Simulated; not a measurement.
C₃H₃FOS, SMILES `FC1CC(=S)O1`, relaxed with RKS PBE0-D4/def2-TZVP from a PBE-D4/def2-SVP geometry. The force threshold is 0.005 eV/Å; the program also tests the step.

The species carries charge 0 and has multiplicity 1.

Start:

```xyz
9

F    -1.910    0.774    0.281
C    -0.682    0.337    0.657
C     0.434    0.527   -0.375
C     0.464   -0.993   -0.375
S     1.331   -2.178   -1.050
O    -0.581   -1.105    0.523
H    -0.499    0.641    1.710
H     0.077    0.973   -1.323
H     1.366    1.025   -0.046
```

```tsv
step	energy (eV)	largest force (eV/Å)	largest move (Å)
1	-18749.5757	0.697	0.000
2	-18749.6161	0.314	0.018
3	-18749.6224	0.060	0.014
4	-18749.6227	0.031	0.005
5	-18749.6227	0.009	0.003
6	-18749.6228	0.009	0.003
7	-18749.6228	0.004	0.004
```

End:

```xyz
9

F    -1.895    0.756    0.276
C    -0.672    0.334    0.656
C     0.431    0.524   -0.373
C     0.460   -0.984   -0.372
S     1.309   -2.155   -1.047
O    -0.565   -1.089    0.522
H    -0.501    0.642    1.688
H     0.084    0.962   -1.309
H     1.348    1.009   -0.042
```

Run time 24 s (4 threads of an AMD EPYC 7B13 on a shared host); peak host memory 0.58 GiB.
